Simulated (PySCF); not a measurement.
**AlO with other numerical set-ups**

The method stays; parts of the set-up, such as the basis or the Hamiltonian, are changed.

Program: PySCF 2.14.0. Level of theory: each script names its method and basis. These are calculated values, not measurements.

**1. Where the work starts**

AlO: 2 atoms, charge 0, spin multiplicity 2.

Bond lengths: Al1–O2 1.534 Å.

**2. The run that the others are compared with**

input.py

```python
from pyscf import gto, scf, mp

mol = gto.M(
    atom='Al 0 0 0; O 0 0 1.534',
    basis='cc-pvdz',
    charge=0,
    spin=1,
    verbose=3,
)
mf = scf.UHF(mol)
mf = mf.density_fit(auxbasis='def2-universal-jkfit')
mf = mf.newton()
mf.kernel()
mp.MP2(mf, frozen=6).kernel()
mf.dip_moment()
print('orbital energies (hartree):', [e[max(0, n-3):n+3].round(4) for e, n in zip(mf.mo_energy, mol.nelec)])
```

Command:

```sh
OMP_NUM_THREADS=1 python input.py
```

The log of this run is left out.

It gives: E(SCF) = -316.719207 Eh, E(MP2) − E(SCF) = -0.21317 Eh, ⟨S²⟩ = 0.803, μ = 2.31 D (of the SCF density).

The bond length is a typed value, not an optimised one.

**3. 6-31g***

Run 1 changes basis set: cc-pvdz → 6-31g*.

Edit input.py of step 2 so:

```diff
@@ -4,3 +4,3 @@
     atom='Al 0 0 0; O 0 0 1.534',
-    basis='cc-pvdz',
+    basis='6-31g*',
     charge=0,
```

Command:

```sh
OMP_NUM_THREADS=1 python input.py
```

Log:

```text
WARN: HOMO -0.241987229800921 >= LUMO -0.241987229800921

converged SCF energy = -316.704553459946  <S^2> = 0.79655348  2S+1 = 2.0460239
E(DFUMP2) = -316.911934240369  E_corr = -0.207380780422491
E(SCS-DFUMP2) = -316.904958396895  E_corr = -0.20040493694904
Dipole moment(X, Y, Z, Debye):  0.00000, -0.00000, -2.16627
orbital energies (hartree): [array([-0.5177, -0.5177, -0.3523,  0.0603,  0.0603,  0.1359]), array([-0.4735, -0.4735, -0.3549,  0.0104,  0.0735,  0.0735])]
```

Wall time 0.85 s (1 thread of Arm Neoverse V2, shared host); peak memory 0.14 GiB.

This run: E(SCF) = -316.704553 Eh (+0.3987 eV from the base), E(MP2) − E(SCF) = -0.20738 Eh, ⟨S²⟩ = 0.797, μ = 2.17 D (of the SCF density).

**4. Density fitting none**

Run 2 changes density fitting: def2-universal-jkfit → none.

Edit input.py of step 2 so:

```diff
@@ -10,3 +10,2 @@
 mf = scf.UHF(mol)
-mf = mf.density_fit(auxbasis='def2-universal-jkfit')
 mf = mf.newton()
```

Command:

```sh
OMP_NUM_THREADS=1 python input.py
```

Log:

```text
WARN: HOMO -0.240691924762384 >= LUMO -0.240691924762384

converged SCF energy = -316.719259472655  <S^2> = 0.80330743  2S+1 = 2.0526153
E(UMP2) = -316.932392326652  E_corr = -0.213132853996891
E(SCS-UMP2) = -316.925926335493  E_corr = -0.206666862837736
Dipole moment(X, Y, Z, Debye):  0.00000,  0.00000, -2.30666
orbital energies (hartree): [array([-0.5217, -0.5217, -0.3555,  0.0597,  0.0597,  0.1421]), array([-0.475 , -0.475 , -0.3586,  0.0146,  0.0732,  0.0732])]
```

Run time: 0.69 s. Hardware: 1 thread of Arm Neoverse V2, shared host.

Result: E(SCF) = -316.719259 Eh (-0.0014 eV from the base), E(MP2) − E(SCF) = -0.21313 Eh, ⟨S²⟩ = 0.803, μ = 2.31 D (of the SCF density).

**5. 3-21g**

Run 3 changes basis set: cc-pvdz → 3-21g.

Edit input.py of step 2 so:

```diff
@@ -4,3 +4,3 @@
     atom='Al 0 0 0; O 0 0 1.534',
-    basis='cc-pvdz',
+    basis='3-21g',
     charge=0,
```

Command:

```sh
OMP_NUM_THREADS=1 python input.py
```

Log:

```text
WARN: HOMO -0.243857023385443 >= LUMO -0.243857023385443

converged SCF energy = -314.983001612857  <S^2> = 0.77263573  2S+1 = 2.0225091
E(DFUMP2) = -315.108916263544  E_corr = -0.125914650687272
E(SCS-DFUMP2) = -315.105720174892  E_corr = -0.122718562034969
Dipole moment(X, Y, Z, Debye):  0.00000,  0.00000, -0.87386
orbital energies (hartree): [array([-0.533 , -0.533 , -0.3342,  0.0693,  0.0693,  0.1633]), array([-0.4793, -0.4793, -0.3474,  0.0505,  0.0777,  0.0777])]
```

Wall time 0.71 s (1 thread of Arm Neoverse V2, shared host).

Outcome: E(SCF) = -314.983002 Eh (+47.2446 eV from the base), E(MP2) − E(SCF) = -0.12591 Eh, ⟨S²⟩ = 0.773, μ = 0.87 D (of the SCF density).


**6. Density fitting cc-pvdz-jkfit**

Run 4 changes density fitting: def2-universal-jkfit → cc-pvdz-jkfit.

Edit input.py of step 2 so:

```diff
@@ -10,3 +10,3 @@
 mf = scf.UHF(mol)
-mf = mf.density_fit(auxbasis='def2-universal-jkfit')
+mf = mf.density_fit(auxbasis='cc-pvdz-jkfit')
 mf = mf.newton()
```

Command:

```sh
OMP_NUM_THREADS=1 python input.py
```

Log:

```text
WARN: HOMO -0.24068557957946 >= LUMO -0.24068557957946

converged SCF energy = -316.719182747489  <S^2> = 0.80326029  2S+1 = 2.0525694
E(DFUMP2) = -316.932286582136  E_corr = -0.213103834646895
E(SCS-DFUMP2) = -316.925768459108  E_corr = -0.206585711619188
Dipole moment(X, Y, Z, Debye):  0.00000, -0.00000, -2.30458
orbital energies (hartree): [array([-0.5218, -0.5218, -0.3554,  0.0597,  0.0597,  0.1421]), array([-0.4751, -0.4751, -0.3586,  0.0147,  0.0732,  0.0732])]
```

Run time: 0.82 s. Hardware: 1 thread of Arm Neoverse V2, shared host.

Result: E(SCF) = -316.719183 Eh (+0.0007 eV from the base), E(MP2) − E(SCF) = -0.21310 Eh, ⟨S²⟩ = 0.803, μ = 2.30 D (of the SCF density).

**7. Cc-pvdz-dk (X2C on)**

Run 5 changes basis set: cc-pvdz → cc-pvdz-dk; spin-free X2C: off → on.

Edit input.py of step 2 so:

```diff
@@ -4,3 +4,3 @@
     atom='Al 0 0 0; O 0 0 1.534',
-    basis='cc-pvdz',
+    basis='cc-pvdz-dk',
     charge=0,
@@ -10,2 +10,3 @@
 mf = scf.UHF(mol)
+mf = mf.sfx2c1e()
 mf = mf.density_fit(auxbasis='def2-universal-jkfit')
```

Command:

```sh
OMP_NUM_THREADS=1 python input.py
```

Log:

```text
WARN: HOMO -0.241393761735235 >= LUMO -0.241393761735235

converged SCF energy = -317.206056338068  <S^2> = 0.80288745  2S+1 = 2.0522061
E(DFUMP2) = -317.418978147604  E_corr = -0.21292180953625
E(SCS-DFUMP2) = -317.412476732537  E_corr = -0.206420394468944
Dipole moment(X, Y, Z, Debye): -0.00000, -0.00000, -2.29162
orbital energies (hartree): [array([-0.5219, -0.5219, -0.3555,  0.0601,  0.0601,  0.142 ]), array([-0.4751, -0.4751, -0.3595,  0.0156,  0.0734,  0.0734])]
```

Wall time 1.1 s (1 thread of Arm Neoverse V2, shared host).

Result: E(SCF) = -317.206056 Eh, E(MP2) − E(SCF) = -0.21292 Eh, ⟨S²⟩ = 0.803, μ = 2.29 D (of the SCF density).

**8. All runs together**

```csv
run,E(SCF) (hartree),from base (eV),"gap, α spin (eV)",SCF dipole (D),functions,after the SCF
base,-316.719207,0,11.30,2.31,32,"MP2 correlation -5.801 eV, core frozen"
6-31g*,-316.704553,+0.3987,11.23,2.17,32,"MP2 correlation -5.643 eV, core frozen"
density fitting none,-316.719259,-0.0014,11.30,2.31,32,"MP2 correlation -5.800 eV, core frozen"
3-21g,-314.983002,+47.2446,10.98,0.87,22,"MP2 correlation -3.426 eV, core frozen"
density fitting cc-pvdz-jkfit,-316.719183,+0.0007,11.30,2.30,32,"MP2 correlation -5.799 eV, core frozen"
cc-pvdz-dk (X2C on),-317.206056,not comparable,11.31,2.29,32,"MP2 correlation -5.794 eV, core frozen"
```

Wall time on 1 thread of Arm Neoverse V2, shared host, start-up included: base 0.84 s; 6-31g* 0.85 s; density fitting none 0.69 s; 3-21g 0.71 s; density fitting cc-pvdz-jkfit 0.82 s; cc-pvdz-dk (X2C on) 1.1 s.

What this shows: The largest comparable shift of the SCF energy, +47.245 eV, comes with the run “3-21g”. 6-31g* (32 functions) gives an energy 0.40 eV higher than cc-pvdz (32). 3-21g (22 functions) gives an energy 47.24 eV higher than cc-pvdz (32).
